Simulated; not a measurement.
in.yaml

```yaml
crystal:
  periodic: [false, false, false]
  atoms:
    - {symbol: B, position_ang: [0.000000, -0.102998, 0.690180]}
    - {symbol: B, position_ang: [0.000000, -0.102998, -1.072284]}
    - {symbol: H, position_ang: [0.000000, 3.336470, 2.784646]}
    - {symbol: H, position_ang: [0.000000, -1.126983, 1.313736]}
basis:
  gaussian: {orbitals: 6-31G}
magnetization: {spin_polarized: true, initial_magnetization: 0}
hamiltonian: {xc: {name: wB97M-V}}
output: {orbitals: {seedname: orbitals}}
```

```sh
$ dft run in.yaml --threads 1 --pin off --events-out ev --progress --plain --max-ram 2393MiB
```

Task: Roughly how long does this take on 1 thread of Arm Neoverse N1, shared host, and how much host memory?

Result: 30 s wall and 0.15 GiB.

```
  # Of w^i u^j: cxij and so on, Table III.
  gx(w, u) = 1 - cx + cx01*u + cx10*w
  gss(w, u) = css00 + css04*u^4 + css10*w + css20*w^2 + css43*w^4*u^3
  gos(w, u) = cos00 + cos10*w + (cos20 + cos21*u)*w^2 + (cos60 + cos61*u)*w^6
      + integral(e_c_pw_mod_opposite_spin*gos(b97_w_opposite, b97_u_opposite)) + vv10(b, c)
316 factors; integrals over basis functions are off by at most 2.6e-4 eV
104 factors; integrals over basis functions are off by at most 4.1e-5 eV
mean field evaluation 1: about -1365.7964 eV, gradient 1.3e1 eV
mean field evaluation 2: about -1358.3429 eV, gradient 2.4e1 eV
mean field evaluation 4: about -1366.4314 eV, gradient 1.1e1 eV
mean field evaluation 8: about -1366.6038 eV, gradient 1.1e1 eV
mean field evaluation 16: about -1371.3689 eV, gradient 6.0e-6 eV
mean field evaluation 32: about -1373.8272 eV, gradient 2.2e-1 eV
mean field evaluation 64: about -1373.3060 eV, gradient 5.5e0 eV
mean field evaluation 96: about -1373.7572 eV, gradient 4.1e-1 eV
mean field evaluation 128: about -1373.5318 eV, gradient 1.8e0 eV
mean field -1373.90203361 eV, -50.4899684710 hartree, gradient 3.0e-6 eV, S^2 1.562370; 11 other end points of the search recorded, 0 dependent functions left out
reference -1373.90206474 eV, -50.4899696149 hartree; 6, 6 occupied and 16, 16 virtual orbitals, 316 factors
Total energy: -1373.90206474 eV, -50.4899696149 hartree
```
